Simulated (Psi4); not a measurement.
# OF (Oxygen monofluoride): a chain of runs, part 2 of 2

Psi4 1.11. The steps go on from the part before.

### Step 3. The harmonic vibrations at UB3LYP/6-31G(d) (density fitting, Cartesian functions) (run 2)

Input file fo.dat:

```
memory 1600 MB

molecule {
  0 2
  O     -0.017196    -0.091418     0.000899
  F      0.049175     0.044121     1.346964
}

set basis 6-31G*
set reference uks
set t 298.15
set rotational_symmetry_number 1

e_tot, wfn = frequencies('b3lyp', return_wfn=True)
```

Launch:

```
$ psi4 -i fo.dat -o fo.out -n 1
```

fo.out, cut to the lines that bear on the results:

```text
[...]
  Running in c2v symmetry.
[...]
  Nuclear repulsion =   28.129046735896761
[...]
  Multiplicity = 2
[...]
  Nalpha       = 9
  Nbeta        = 8
[...]
    Number of basis functions: 30
[...]
   @DF-UKS iter   1:  -174.83942422429044   -3.68843e-01   1.39491e-02 DIIS/ADIIS
[...]
  Running in cs symmetry.
[...]
   @DF-UKS iter  12:  -174.86957727408947   -2.27374e-13   1.78669e-09 DIIS
[...]
   @S^2 Observed:                7.524592177E-01
[...]
  @DF-UKS Final Energy:  -174.86957727408947
   => Energetics <=
    Nuclear Repulsion Energy =             28.1290405557894552
    One-Electron Energy =                -298.2074474153816936
    Two-Electron Energy =                 110.4686075024754501
    DFT Exchange-Correlation Energy =     -15.2597779169726575
    Empirical Dispersion Energy =           0.0000000000000000
    VV10 Nonlocal Energy =                  0.0000000000000000
    Total Energy =                       -174.8695772740894654
  UHF NO Occupations:
  HONO-2 :    5 Ap 1.9995790
  HONO-1 :    6 Ap 1.9994798
[...]
 Multipole Moments:
 ------------------------------------------------------------------------------------
     Multipole            Electronic (a.u.)      Nuclear  (a.u.)        Total (a.u.)
 ------------------------------------------------------------------------------------
 L = 1.  Multiply by 2.5417464519 to convert [e a0] to [Debye]
 Dipole X            :          0.0000000            0.0000000            0.0000000
 Dipole Y            :          0.0004141           -0.0003895            0.0000246
 Dipole Z            :          0.6246619           -0.5875838            0.0370781
 Magnitude           :                                                    0.0370782
[...]
  -Total Gradient:
     Atom            X                  Y                   Z
    ------   -----------------  -----------------  -----------------
       1        0.000000000000    -0.000000080554    -0.000121521201
       2        0.000000000000     0.000000076900     0.000116008230
[...]
  ==> Harmonic Vibrational Analysis <==
[...]
  Freq [cm^-1]                1136.1830
[...]
  IR activ [km/mol]            36.2154
[...]
  Total E_0, Enthalpy at 0 [K]                                                         -174.86698886 [Eh]
[...]
  Total H, Enthalpy at  298.15 [K]                                                     -174.86366260 [Eh]
[...]
  Total G, Gibbs energy at  298.15 [K]                                                 -174.88765375 [Eh]
[...]
```

Run time: 7.5 s. Hardware: 1 thread of Intel Xeon 6975P-C (Granite Rapids), shared host; peak memory 0.26 GiB.

### Step 4. The energy at UMP2/cc-pVTZ (density fitting, density fitting for correlation) (run 3)

Input file input.dat:

```
memory 1.6 GB

molecule mol {
  0 2
  O     -0.017196    -0.091418     0.000899
  F      0.049175     0.044121     1.346964
  symmetry c1
}

set {
  basis cc-pVTZ
  reference uhf
  freeze_core true
}

energy_value, wavefunction = energy("mp2", return_wfn=True)
```

Launch:

```
$ psi4 -i input.dat -o output.dat -n 1
```

output.dat, cut to the lines that bear on the results:

```text
[...]
  Running in c1 symmetry.
[...]
  Nuclear repulsion =   28.129046735896761
[...]
  Multiplicity = 2
[...]
  Nalpha       = 9
  Nbeta        = 8
[...]
    Number of basis functions: 60
[...]
   @DF-UHF iter   1:  -174.13783753367363   -7.68329e-01   5.20864e-03 DIIS/ADIIS
[...]
   @DF-UHF iter  15:  -174.19216722060602   -3.60956e-12   5.95207e-09 DIIS
[...]
   @S^2 Observed:                7.699630402E-01
[...]
    Orbital Energies [Eh]
    ---------------------
    Alpha Occupied:
       1A    -26.384778     2A    -20.763675     3A     -1.719766
       4A     -1.328388     5A     -0.825703     6A     -0.778268
       7A     -0.731899     8A     -0.640184     9A     -0.577746
    Alpha Virtual:
      10A      0.202442    11A      0.694670    12A      0.699904
      13A      0.734685    14A      0.886150    15A      0.963333
      16A      0.970510    17A      0.972696    18A      1.583950
      19A      1.598664    20A      1.599000    21A      1.620535
      22A      1.705498    23A      2.233251    24A      2.255415
      25A      2.256762    26A      2.676274    27A      2.698735
[...]
  @DF-UHF Final Energy:  -174.19216722060602
   => Energetics <=
    Nuclear Repulsion Energy =             28.1290467358967611
    One-Electron Energy =                -298.1683654545122408
    Two-Electron Energy =                  95.8471514980094952
    Total Energy =                       -174.1921672206059952
  UHF NO Occupations:
  HONO-2 :    7  A 1.9986069
  HONO-1 :    8  A 1.9925126
  HONO-0 :    9  A 1.0000000
  LUNO+0 :   10  A 0.0074874
  LUNO+1 :   11  A 0.0013931
[...]
 Multipole Moments:
 ------------------------------------------------------------------------------------
     Multipole            Electronic (a.u.)      Nuclear  (a.u.)        Total (a.u.)
 ------------------------------------------------------------------------------------
 L = 1.  Multiply by 2.5417464519 to convert [e a0] to [Debye]
 Dipole X            :          0.0000000            0.0000000            0.0000000
 Dipole Y            :          0.0000000           -0.0000000            0.0000000
 Dipole Z            :          0.4138526           -0.5875838           -0.1737311
 Magnitude           :                                                    0.1737311
[...]
```

Run time: 1.2 s. Hardware: 1 thread of Intel Xeon 6975P-C (Granite Rapids), shared host; peak memory 0.21 GiB.

### Step 5. Summary of results

The summary covers parts 1 to 2.

```
                                                                       quantity             value
                                  run 1, UB3LYP/6-31G*: total energy at the end     -174.86958 Eh
                                            run 1, UB3LYP/6-31G*: dipole moment            0.09 D
                       run 1, UB3LYP/6-31G*: HOMO energy (highest over α and β)          -8.43 eV
                        run 1, UB3LYP/6-31G*: LUMO energy (lowest over α and β)          -4.83 eV
                                              run 1, UB3LYP/6-31G*: bond length           1.354 Å
                                                     run 1, UB3LYP/6-31G*: ⟨S²⟩             0.752
                                      run 2, UB3LYP/6-31G*: harmonic wavenumber         1136 cm⁻¹
                                        run 2, UB3LYP/6-31G*: zero-point energy        6.8 kJ/mol
run 2, UB3LYP/6-31G*: ideal-gas entropy at 298.15 K (symmetry number 1 as used)  50.5 cal/(mol K)
                                              run 3, UMP2/cc-pVTZ: total energy     -174.63904 Eh
run 3, UMP2/cc-pVTZ: HOMO energy (Hartree–Fock orbitals) (highest over α and β)         -14.73 eV
 run 3, UMP2/cc-pVTZ: LUMO energy (Hartree–Fock orbitals) (lowest over α and β)           2.20 eV
               run 3, UMP2/cc-pVTZ: correlation energy (2 core orbitals frozen)        -446.9 mEh
                         run 3, UMP2/cc-pVTZ: ⟨S²⟩ of the reference determinant             0.770
```

What this shows: The optimisation (run 1, UB3LYP/6-31G*) took 4 steps and changed the energy by -0.033 eV. The one mode (run 2, UB3LYP/6-31G*) is real, so the shape is a minimum at this level.
